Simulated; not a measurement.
## Loss of HF: C3H5F3 → C3H4F2 + HF

Species: C3H5F3 (1,2,2-trifluoropropane) `CC(F)(F)CF`, singlet; C3H4F2 `C/C(F)=C\F`, singlet; HF, singlet. This is a balance of energies; it says nothing on the path, which may need atoms to shift.

Shapes, held fixed at every level: PBE0-D4/def2-TZVP. Flexible molecules stand in one conformer, not always the lowest. Programs: an electronic-structure code. The zero-point and thermal change to 298 K, harmonic and unscaled (PBE0-D4/def2-TZVP), is -11.2 kJ/mol.

```json
{"level": "HF/def2-SVP", "kind": "Hartree–Fock", "ΔH(298 K) (kJ/mol)": "+126.5", "less CCSD(T)/CBS estimate": "+31.9"}
{"level": "PBE-D4/def2-TZVPP", "kind": "GGA", "ΔH(298 K) (kJ/mol)": "+92.3", "less CCSD(T)/CBS estimate": "-2.3"}
{"level": "B3LYP-D4/def2-TZVPP", "kind": "global hybrid", "ΔH(298 K) (kJ/mol)": "+91.1", "less CCSD(T)/CBS estimate": "-3.5"}
{"level": "r2SCAN0-D4/def2-TZVPP", "kind": "global hybrid", "ΔH(298 K) (kJ/mol)": "+114.4", "less CCSD(T)/CBS estimate": "+19.8"}
{"level": "wB97X-V/def2-TZVPP", "kind": "range-separated hybrid", "ΔH(298 K) (kJ/mol)": "+117.0", "less CCSD(T)/CBS estimate": "+22.4"}
{"level": "CCSD(T)/def2-SVP", "kind": "coupled cluster or CI", "ΔH(298 K) (kJ/mol)": "+118.6", "less CCSD(T)/CBS estimate": "+24.0"}
{"level": "CCSD(T)/def2-TZVPP", "kind": "coupled cluster or CI", "ΔH(298 K) (kJ/mol)": "+97.6", "less CCSD(T)/CBS estimate": "+3.0"}
{"level": "CCSD(T)/CBS estimate", "kind": "coupled cluster or CI", "ΔH(298 K) (kJ/mol)": "+94.6", "less CCSD(T)/CBS estimate": "0.0"}
```

The highest level, CCSD(T)/CBS estimate, gives ΔH(298 K) = +94.6 kJ/mol; the levels span +91.1 to +126.5. The column of differences is taken from that level and isn't an error. No measured value is set beside it here. The CBS estimate extrapolates MP2 from def2-TZVPP and def2-QZVPP and adds CCSD(T) − MP2 in the triple-zeta set, cores frozen.

Time and hardware: 21 of the runs behind this (inputs of 2 to 11 atoms) took 0.15 s to 3.6 min of wall time each (median 3.6 s), on 2 to 4 threads of Arm Neoverse V2 (where recorded). Of these: PBE-D4/def2-TZVPP single point (3 runs), 0.2 to 2.3 s each; r2SCAN0-D4/def2-TZVPP single point (3 runs), 0.45 to 4.1 s each; wB97X-V/def2-TZVPP single point (3 runs), 0.4 to 6 s each; PBE0-D4/def2-TZVP vibrational analysis (3 runs), 1.2 s to 2 min each. This isn't a like-for-like benchmark. Some hosts were shared, and the program was a development build.
